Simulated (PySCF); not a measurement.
# Gas-phase XPS of thioacetone, computed

Compound: thioacetone, C3H6S.
Numbering: `[CH3:1][C:2]([CH3:3])=[S:4]`

Computed, not measured: PySCF, delta-SCF UKS SCAN, pcX-2 on the ionised atom, pcseg-1 elsewhere, spin-free X2C. Each binding energy is the total energy of the core-ionised species, with the hole localised on one atom, minus that of the ground state; both are solved self-consistently, so orbital relaxation is included.

Q: What binding energy does each computed site have?

A: 
| atom(s) | bonded to | level | binding energy (eV) | count |
| --- | --- | --- | --- | --- |
| C1/C3 | C and 3 H | C 1s | 291.18 | 2 |
| S4 | C (double bond) | S 1s | 2476.22 | 1 |

Q: What is the longest wavelength that can ionise C 1s of C1/C3 vertically?

A: λ = hc/E = 12398.42 eV Å / 291.18 eV = 42.580 Å.

Q: Which photon energy gives electrons from C 1s of C1/C3 a kinetic energy of 50 eV, and what is their de Broglie wavelength?

A: hν = 291.18 + 50 = 341.18 eV, recoil neglected; λ = 12.264 Å/√(E/eV) = 1.73 Å.

Atoms equivalent by their bonding share one computed value, that of the first of them. The list is incomplete; no value stands for C 1s of C2 (hole states with ⟨S²⟩ of 1 or more are left out). Isolated species at its PBE0-D3(BJ)/def2-SVP geometry, gas phase.

Cost: the PySCF run behind this (10 atoms in its input) took 21 s (wall time) on one thread of Arm Neoverse V2, with a peak memory of 0.49 GiB. The host was shared with other jobs.
